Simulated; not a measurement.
Rock-salt ScN: bulk modulus by level of theory

No measured value is used here.

```json
[
 {"level (code)": "LDA", "value (GPa)": "…", "cell (Å³/atom)": "10.85"},
 {"level (code)": "PBE", "value (GPa)": "…", "cell (Å³/atom)": "11.48"},
 {"level (code)": "PBEsol", "value (GPa)": "213", "cell (Å³/atom)": "11.13"},
 {"level (code)": "r²SCAN", "value (GPa)": "213", "cell (Å³/atom)": "11.38"},
 {"level (code)": "HSE06", "value (GPa)": "217", "cell (Å³/atom)": "11.30"},
 {"level (code)": "PBE0", "value (GPa)": "217", "cell (Å³/atom)": "11.30"},
 {"level (code)": "Hartree–Fock", "value (GPa)": "218", "cell (Å³/atom)": "11.87"}
]
```

Task: Some entries are withheld; supply them.

Result: 
- LDA, value (GPa): 228
- PBE, value (GPa): 198

LDA, PBE, PBEsol: the gap of the solid is closed in this run. Each level is taken at its own relaxed cell. Cutoffs and k meshes differ between the levels. The program's density-functional and Hartree–Fock values are scalar-relativistic unless marked +SOC, with PAW data made under PBE.
